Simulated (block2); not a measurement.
# O2F (SMILES [O]OF): DMRG/STO-6G

What is the energy change on altering one bond length of O2F at DMRG/STO-6G? The job is set up through a Python script.

The results are computed with block2 0.5.4.

4 further runs of the same task are left out: 2 that didn't finish, 2 set aside as unsound or not needed.

## 1. The molecule

The species is O2F (3 atoms), meant as a doublet with charge 0. As SMILES, `[O]OF`. The coordinates come from a PBE0-D4/def2-TZVP relaxation.

Bond lengths: O1–O2 1.181 Å. A long bond or contact: O2–F3 1.573 Å.

## 2. A single-point energy at DMRG/STO-6G

mol.xyz

```xyz
3
FO2
O      0.933400    -0.295440     0.482240
O      0.133270     0.497870     0.127930
F     -1.066650    -0.202430    -0.610160
```

dmrg.py

```python
import numpy as np
from pyscf import cc, dft, gto, mcscf, mp, scf
from pyblock2._pyscf.ao2mo import integrals as itg
from pyblock2.driver.core import DMRGDriver, SymmetryTypes
from scipy.stats import linregress

geom = "mol.xyz"
mol = gto.M(
    atom=geom,
    basis="sto-6g",
    spin=1,
    verbose=3,
)
print("basis functions          = %d" % (mol.nao))
mf = scf.ROHF(mol)
mf.conv_tol = 1e-10
mf.max_cycle = 200
mf.kernel()
if not mf.converged:
    mf = mf.newton().run(mf.mo_coeff, mf.mo_occ)
print(f"E(SCF)                   = {mf.e_tot:.10f}")
# MP2, CCSD and CCSD(T) with the same frozen core
ref = scf.UHF(mol).run(mf.make_rdm1(), conv_tol=1e-10)
pt = mp.MP2(ref, frozen=3).run()
mycc = cc.CCSD(ref, frozen=3)
mycc.max_cycle = 150
mycc.kernel()
print("MP2 total energy         = %.10f" % (pt.e_tot))
if mycc.converged:
    print(f"CCSD total energy        = {mycc.e_tot:.10f}")
    print(f"E(CCSD(T))               = {mycc.e_tot + mycc.ccsd_t():.10f}")
# a few density functionals on the same geometry and basis
ks = dft.UKS(mol, xc="r2scan").set(conv_tol=1e-9, verbose=3).run(mf.make_rdm1())
if ks.converged:
    print("E(r2SCAN)                = %.8f" % (ks.e_tot))
ks = dft.UKS(mol, xc="bhandhlyp").set(conv_tol=1e-9, verbose=3).run(mf.make_rdm1())
if ks.converged:
    print("E(BHLYP)                 = %.8f" % (ks.e_tot))
ks = dft.UKS(mol, xc="pbe").set(conv_tol=1e-9, verbose=3).run(mf.make_rdm1())
if ks.converged:
    print(f"E(PBE)                   = {ks.e_tot:.8f}")
ks = dft.UKS(mol, xc="wb97x").set(conv_tol=1e-9, verbose=3).run(mf.make_rdm1())
if ks.converged:
    print(f"E(wB97X)                 = {ks.e_tot:.8f}")
# natural orbitals of MP2 give a compact matrix product state
occ_no, mo = mcscf.addons.make_natural_orbitals(mp.MP2(mf.to_uhf(), frozen=3).run())
mf.mo_coeff = mo
ncas, n_elec, spin, ecore, h1e, g2e, orb_sym = itg.get_rhf_integrals(mf, ncore=3, ncas=12, pg_symm=False, g2e_symm=1)
driver = DMRGDriver(scratch="./tmp", symm_type=SymmetryTypes.SU2, stack_mem=1500 << 20, n_threads=1)
# orbital ordering
idx = driver.orbital_reordering(h1e, g2e, method="fiedler")
print("orbital order:", idx.tolist())
h1e = h1e[np.ix_(idx, idx)]
g2e = g2e[np.ix_(idx, idx, idx, idx)]
orb_sym = np.array(orb_sym)[idx]
driver.initialize_system(n_sites=ncas, n_elec=n_elec, spin=spin, orb_sym=orb_sym)
mpo = driver.get_qc_mpo(h1e=h1e, g2e=g2e, ecore=ecore, iprint=0)
occs = np.array([1.8] * 9 + [1.0] * 1 + [0.2] * 2)[idx]
ket = driver.get_random_mps(tag="GS", bond_dim=25, nroots=1, occs=occs)
bond_dims = [25] * 2 + [50] * 3 + [100] * 3
noises = [0.0001] * 2 + [0.0001] * 3 + [1e-05] * 3 + [0]
thrds = [1e-08] * 8
e = driver.dmrg(mpo, ket, n_sweeps=14, tol=1e-06, bond_dims=bond_dims, noises=noises, thrds=thrds, iprint=1)
ms, dws, es = driver.get_dmrg_results()
print("discarded weight         = %.3e" % (dws[-1]))
print("E(final)                 = %.10f" % (e))
dm1 = driver.get_1pdm(ket)
print("NOONs                    =", np.round(np.linalg.eigvalsh(dm1)[::-1], 5).tolist())
c_act = mf.mo_coeff[:, 3:15][:, idx]
dm_ao = c_act @ dm1 @ c_act.T + 2 * mf.mo_coeff[:, :3] @ mf.mo_coeff[:, :3].T
print("dipole moment (debye)    =", np.round(scf.hf.dip_moment(mol, dm_ao, verbose=0), 4).tolist())
print(f"largest bipartite entropy = {max(driver.get_bipartite_entanglement(ket)):.4f}")
csf, coef = driver.get_csf_coefficients(ket, cutoff=0.1, iprint=1)
print("leading coefficient squared = %.4f" % (np.max(np.abs(coef)) ** 2))
# extrapolation to zero discarded weight
ket = driver.adjust_mps(ket, dot=2)[0]
back = [90, 75, 60, 45]
driver.dmrg(mpo, ket, n_sweeps=4 * len(back), tol=0, bond_dims=[m for m in back for _ in range(4)], noises=[0] * (4 * len(back)), thrds=[1e-9] * (4 * len(back)), iprint=1)
ms, dws, es = driver.get_dmrg_results()
ms, dws, es = ms[3::4], dws[3::4], np.array(es)[3::4, 0]
fit = linregress(dws, es)
print("bond dimensions          =", np.round(ms, 1).tolist())
print("discarded weights        =", np.round(dws, 12).tolist())
print("E(M)                     =", np.round(es, 9).tolist())
print(f"E(DW -> 0)               = {fit.intercept:.8f}")
print("extrapolation error      = %.3e" % (abs(fit.intercept - es.min()) / 5))
# exact diagonalisation in the same space
ci = mcscf.CASCI(mf, 12, (10, 9))
ci.fix_spin_(ss=0.75)
ci.fcisolver.conv_tol = 1e-10
ci.fcisolver.max_cycle = 200
ci.kernel()
print(f"FCI energy               = {ci.e_tot:.10f}")
```

On the command line:

```
$ python dmrg.py
```

The program printed:

```text
basis functions          = 15
[... 2 lines left out ...]
converged SCF energy = -247.887164813995  <S^2> = 0.75387395  2S+1 = 2.0038702
[... 4 lines left out ...]
CCSD total energy        = -248.0535170523
[... 4 lines left out ...]
converged SCF energy = -248.840215579481  <S^2> = 0.80057698  2S+1 = 2.0499531
[... 3 lines left out ...]
converged SCF energy = -248.913127454119  <S^2> = 0.84680916  2S+1 = 2.0945731
[... 33 lines left out ...]
E(final)                 = -248.0655198149
[... 6 lines left out ...]
Sum of weights of included CSF =    0.918268014221876
[... 44 lines left out ...]
Sweep =   12 | Direction = backward | Bond dimension =   45 | Noise =  0.00e+00 | Dav threshold =  1.00e-09
Time elapsed =      9.053 | E =    -248.0655108653 | DE = 3.72e-07 | DW = 1.82729e-05

Sweep =   13 | Direction =  forward | Bond dimension =   45 | Noise =  0.00e+00 | Dav threshold =  1.00e-09
Time elapsed =      9.490 | E =    -248.0654623060 | DE = 4.86e-05 | DW = 1.04906e-05

Sweep =   14 | Direction = backward | Bond dimension =   45 | Noise =  0.00e+00 | Dav threshold =  1.00e-09
Time elapsed =      9.911 | E =    -248.0654623799 | DE = -7.40e-08 | DW = 1.04318e-05

Sweep =   15 | Direction =  forward | Bond dimension =   45 | Noise =  0.00e+00 | Dav threshold =  1.00e-09
Time elapsed =     10.345 | E =    -248.0654625421 | DE = -1.62e-07 | DW = 1.03998e-05

bond dimensions          = [90, 75, 60, 45]
discarded weights        = [1.6e-08, 2.50699e-07, 1.207935e-06, 1.0399838e-05]
E(M)                     = [-248.065519798, -248.065519223, -248.065511237, -248.065462542]
E(DW -> 0)               = -248.06551951
extrapolation error      = 5.815e-08
CASCI E = -248.065519825879  E(CI) = -94.4763426202304  S^2 = 0.7500000
FCI energy               = -248.0655198259
```

Run time: 25 s. Hardware: 1 thread of Arm Neoverse V2, shared host; peak memory 0.31 GiB.

## 3. The distorted shape: the energy at DMRG/STO-6G

mol.xyz

```xyz
3
FO2
O      1.053414    -0.414432     0.535384
O      0.133270     0.497870     0.127930
F     -1.066650    -0.202430    -0.610160
```

dmrg.py

```python
import numpy as np
from pyscf import cc, dft, gto, mcscf, mp, scf
from pyblock2._pyscf.ao2mo import integrals as itg
from pyblock2.driver.core import DMRGDriver, SymmetryTypes

mol = gto.M(atom="mol.xyz", basis="sto-6g", spin=1, verbose=3, max_memory=2000)
print("nao                            = %d" % (mol.nao))
mf = scf.ROHF(mol)
mf.conv_tol = 1e-10
mf.max_cycle = 200
mf.kernel()
if not mf.converged:
    mf = mf.newton().run(mf.mo_coeff, mf.mo_occ)
print(f"SCF energy                     = {mf.e_tot:.10f}")
# MP2, CCSD and CCSD(T) with the same frozen core
ref = scf.UHF(mol).run(mf.make_rdm1(), conv_tol=1e-10)
pt = mp.MP2(ref, frozen=3).run()
mycc = cc.CCSD(ref, frozen=3)
mycc.max_cycle = 150
mycc.kernel()
print(f"E(MP2)                         = {pt.e_tot:.10f}")
if mycc.converged:
    print("E(CCSD)                        = %.10f" % (mycc.e_tot))
    print("E(CCSD(T))                     = %.10f" % (mycc.e_tot + mycc.ccsd_t()))
# a few density functionals on the same geometry and basis
ks = dft.UKS(mol, xc="r2scan").set(conv_tol=1e-9, verbose=3).run(mf.make_rdm1())
if ks.converged:
    print("E(r2SCAN)                      = %.8f" % (ks.e_tot))
ks = dft.UKS(mol, xc="bhandhlyp").set(conv_tol=1e-9, verbose=3).run(mf.make_rdm1())
if ks.converged:
    print(f"E(BHLYP)                       = {ks.e_tot:.8f}")
ks = dft.UKS(mol, xc="pbe").set(conv_tol=1e-9, verbose=3).run(mf.make_rdm1())
if ks.converged:
    print("E(PBE)                         = %.8f" % (ks.e_tot))
ks = dft.UKS(mol, xc="wb97x").set(conv_tol=1e-9, verbose=3).run(mf.make_rdm1())
if ks.converged:
    print(f"E(wB97X)                       = {ks.e_tot:.8f}")
# CCSD natural orbitals
occ_no, mo = mcscf.addons.make_natural_orbitals(cc.CCSD(mf.to_uhf(), frozen=3).run())
mf.mo_coeff = mo
ncas, n_elec, spin, ecore, h1e, g2e, orb_sym = itg.get_rhf_integrals(mf, ncore=3, ncas=12, pg_symm=False, g2e_symm=1)
drv = DMRGDriver(scratch="./tmp", symm_type=SymmetryTypes.SU2, stack_mem=1500 << 20, n_threads=1)
# order the orbitals along the chain
idx = drv.orbital_reordering(h1e, g2e, method="fiedler")
print("orbital order:", idx.tolist())
h1e = h1e[np.ix_(idx, idx)]
g2e = g2e[np.ix_(idx, idx, idx, idx)]
orb_sym = np.array(orb_sym)[idx]
drv.initialize_system(n_sites=ncas, n_elec=n_elec, spin=spin, orb_sym=orb_sym)
mpo = drv.get_qc_mpo(h1e=h1e, g2e=g2e, ecore=ecore, iprint=0)
occs = np.array([1.8] * 9 + [1.0] * 1 + [0.2] * 2)[idx]
mps = drv.get_random_mps(tag="GS", bond_dim=75, nroots=1, occs=occs)
bond_dims = [75] * 2 + [100] * 4
noises = [0.0001] * 2 + [1e-05] * 4 + [0]
thrds = [1e-08] * 6
e = drv.dmrg(mpo, mps, n_sweeps=12, tol=1e-07, bond_dims=bond_dims, noises=noises, thrds=thrds, iprint=1)
ms, dws, es = drv.get_dmrg_results()
print("max discarded weight           = %.3e" % (dws[-1]))
print(f"E(final)                       = {e:.10f}")
dm1 = drv.get_1pdm(mps)
print("occupation numbers             =", np.round(np.linalg.eigvalsh(dm1)[::-1], 5).tolist())
c_act = mf.mo_coeff[:, 3:15][:, idx]
dm_ao = c_act @ dm1 @ c_act.T + 2 * mf.mo_coeff[:, :3] @ mf.mo_coeff[:, :3].T
print("dipole / D                     =", np.round(scf.hf.dip_moment(mol, dm_ao, verbose=0), 4).tolist())
print(f"largest bipartite entropy      = {max(drv.get_bipartite_entanglement(mps)):.4f}")
csf, coef = drv.get_csf_coefficients(mps, cutoff=0.1, iprint=1)
print(f"leading coefficient squared    = {np.max(np.abs(coef)) ** 2:.4f}")
# FCI check
ci = mcscf.CASCI(mf, 12, (10, 9))
ci.fix_spin_(ss=0.75)
ci.fcisolver.conv_tol = 1e-10
ci.fcisolver.max_cycle = 200
ci.kernel()
print(f"E(FCI)                         = {ci.e_tot:.10f}")
```

On the command line:

```
$ python dmrg.py
```

The program printed:

```text
nao                            = 15
converged SCF energy = -247.915983961645
SCF energy                     = -247.9159839616
converged SCF energy = -247.917390472115  <S^2> = 0.76111368  2S+1 = 2.011083
E(UMP2) = -248.029534142952  E_corr = -0.112143670836905
E(SCS-UMP2) = -248.041105576983  E_corr = -0.123715104868051
E(UCCSD) = -248.0856656670074  E_corr = -0.1682751948924425
E(MP2)                         = -248.0295341430
E(CCSD)                        = -248.0856656670
UCCSD(T) correction = -0.00502250141283477
E(CCSD(T))                     = -248.0906881684
converged SCF energy = -248.92351035352  <S^2> = 0.7685784  2S+1 = 2.0184929
E(r2SCAN)                      = -248.92351035
SCF not converged.
SCF energy = -248.864643443373 after 50 cycles  <S^2> = 0.81361842  2S+1 = 2.0626376
converged SCF energy = -248.755020011802  <S^2> = 0.75392106  2S+1 = 2.0039172
E(PBE)                         = -248.75502001
converged SCF energy = -248.935103396422  <S^2> = 0.77894969  2S+1 = 2.0287432
E(wB97X)                       = -248.93510340
E(UCCSD) = -248.0855864519522  E_corr = -0.1696024903074405
orbital order: [11, 7, 9, 6, 5, 2, 4, 10, 8, 0, 1, 3]

Sweep =    0 | Direction =  forward | Bond dimension =   75 | Noise =  1.00e-04 | Dav threshold =  1.00e-08
Time elapsed =      0.768 | E =    -248.0926656040 | DW = 1.23334e-07

Sweep =    1 | Direction = backward | Bond dimension =   75 | Noise =  1.00e-04 | Dav threshold =  1.00e-08
Time elapsed =      1.802 | E =    -248.0959116200 | DE = -3.25e-03 | DW = 7.36718e-07

Sweep =    2 | Direction =  forward | Bond dimension =  100 | Noise =  1.00e-05 | Dav threshold =  1.00e-08
Time elapsed =      2.787 | E =    -248.0959282718 | DE = -1.67e-05 | DW = 2.20040e-08

Sweep =    3 | Direction = backward | Bond dimension =  100 | Noise =  1.00e-05 | Dav threshold =  1.00e-08
Time elapsed =      3.794 | E =    -248.0959288209 | DE = -5.49e-07 | DW = 1.91063e-08

Sweep =    4 | Direction =  forward | Bond dimension =  100 | Noise =  1.00e-05 | Dav threshold =  1.00e-08
Time elapsed =      4.747 | E =    -248.0959288502 | DE = -2.93e-08 | DW = 2.40187e-08

Sweep =    5 | Direction = backward | Bond dimension =  100 | Noise =  1.00e-05 | Dav threshold =  1.00e-08
Time elapsed =      5.686 | E =    -248.0959288521 | DE = -1.92e-09 | DW = 1.85019e-08

Sweep =    6 | Direction =  forward | Bond dimension =  100 | Noise =  0.00e+00 | Dav threshold =  1.00e-08
Time elapsed =      6.588 | E =    -248.0959288683 | DE = -1.62e-08 | DW = 1.19751e-09

max discarded weight           = 1.198e-09
E(final)                       = -248.0959288683
occupation numbers             = [1.99944, 1.99847, 1.9982, 1.99522, 1.99381, 1.95655, 1.95004, 1.93274, 1.79562, 1.05408, 0.25091, 0.07491]
dipole / D                     = [0.0032, 0.0295, 0.005]
largest bipartite entropy      = 0.4306
mps center changed (temporarily)
DTRIE T =      0.001
Number of CSF =          4 (cutoff =       0.1)
Sum of weights of included CSF =    0.934612156841424

CSF          0 02-222202222  =    0.902337426899415
CSF          1 02-222220222  =   -0.293234787912365
CSF          2 022-+22-2222  =    0.147401710377630
CSF          3 20-222202222  =   -0.112629568913795
leading coefficient squared    = 0.8142
CASCI E = -248.095928873175  E(CI) = -91.8467055931201  S^2 = 0.7500000
E(FCI)                         = -248.0959288732
```

Wall time 17 s (1 thread of Arm Neoverse V2, shared host); peak memory 0.29 GiB.

## 4. Summary of results

At DMRG/STO-6G, 3 core orbitals frozen:

```
                                                                   quantity          value
                                           run 1, DMRG/STO-6G: total energy  -248.06552 Eh
run 1, DMRG/STO-6G: dipole moment (of the density that the program reports)         0.20 D
                                              distorted shape: total energy  -248.09593 Eh
   distorted shape: dipole moment (of the density that the program reports)         0.03 D
          energy change with the O1–O2 bond stretched from 1.181 to 1.358 Å      -0.827 eV
```

In words: With the O1–O2 bond stretched from 1.181 to 1.358 Å the energy falls by 0.83 eV (19.1 kcal/mol). The first shape isn't relaxed at this level, so the change isn't measured from a minimum. The minimal basis adds a large error of its own.
